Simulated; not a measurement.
# Which is lower?

Two relaxed structures of C3H5N, closed shell (PBE0-D4/def2-TZVP; forces vanish, vibrations not checked).

A:

```
9
angstrom
C 0.0254 -0.2733 2.1640
C 0.0289 -0.7872 -0.3974
C 0.0443 -0.5445 0.9765
N -0.1490 0.5103 -1.1294
H -0.2604 0.3361 -2.1252
H -1.0114 0.9369 -0.7974
H 0.5955 1.2168 -1.0039
H 0.8808 -1.3125 -0.8194
H -0.1618 -0.1506 3.2039
```

B:

C1  (-0.117, 0.562, -1.159)
C2  (-0.280, -0.534, 2.123)
C3  (0.159, -0.417, 1.009)
N4  (0.656, -0.231, -0.219)
H5  (-1.075, 0.099, -1.425)
H6  (-0.316, 1.539, -0.718)
H7  (0.472, 0.710, -2.065)
H8  (1.089, -1.050, -0.618)
H9  (-0.652, -0.641, 3.113)
(Å)

Computed with an electronic-structure code (basis: def2-TZVPP); correlated methods freeze the cores. B3LYP uses VWN-RPA correlation.

Which structure is lower at CCSD(T), and by how much? (An estimate is asked for; the value comes from the calculation.)

Computed: B, by 45.89 kcal/mol (electronic energy, against the other). By their contacts, A is C₃H₅N ([CH][C][CH][NH3]) and B is C₃H₅N (C#CNC).

All methods give the same order:

```
   method  E(B) − E(A) (kcal/mol)
   PBE-D4                  -42.53
r2SCAN-D4                  -43.74
  PBE0-D4                  -44.73
 B3LYP-D4                  -44.97
  wB97M-V                  -45.01
       HF                  -50.53
      MP2                  -45.62
     CCSD                  -46.91
  CCSD(T)                  -45.89
```

T1 diagnostic: at most 0.014.

Labels in which every atom is bracketed show which atoms are joined, not bond orders.

For scale, one of the runs: CCSD(T)/def2-TZVPP, 194 basis functions, launched by `dft run in.yaml --threads 2 --pin off --events-out ev --progress --plain --max-ram 4352MiB`. The run took 61 s on 2 CPU threads of an Arm Neoverse V1 (shared host), with 2.3 GiB of host memory at its peak.
